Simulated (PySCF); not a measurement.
Gas-phase reaction: C₄H₈ (1-butene) + 2 C₄H₂ ⇌ 6 C₂H₂ (acetylene)

Computed with PySCF and rigid-rotor harmonic-oscillator thermochemistry at 1 bar. Table values come from the NASA 1993 polynomials. After a fit of one offset per element over all species, the range-separated, M06-2X, PBE0/def2-QZVP and CCSD(T)/def2-TZVPP enthalpies, where run, lie to one side of the table for C₄H₂ (+23 kJ/mol): a fault of the table's entry, another state or a shared error of the levels is possible; this was not checked at source. † marks an energy on the PBE0/def2-TZVP geometry and frequencies; other levels use their own. MP2 and CCSD(T) freeze the core. 6-31G* has spherical d functions here. All species are closed-shell singlets. B3LYP is the form with VWN-RPA correlation. MP2 isn't extrapolated to the basis-set limit. CCSD(T) isn't extrapolated to the basis-set limit. The table's entry may be an old estimate for C₄H₂ (not checked at source).

```
level               ΔH°(298 K), kJ
------------------  --------------
table                        469.7
B3LYP/6-31G*                   ___
BLYP/def2-TZVP†              441.9
CCSD(T)/def2-SVP†            489.8
M06-2X/def2-TZVP†            474.9
MP2/def2-TZVPP†                ___
PBE/def2-SVP                 605.0
r2SCAN/def2-TZVP†              ___
ωB97X-V/def2-TZVP†             ___
```

Complete the blanks.


- B3LYP/6-31G*, ΔH°(298 K), kJ: 556.5
- MP2/def2-TZVPP†, ΔH°(298 K), kJ: 474.5
- r2SCAN/def2-TZVP†, ΔH°(298 K), kJ: 541.6
- ωB97X-V/def2-TZVP†, ΔH°(298 K), kJ: 498.1
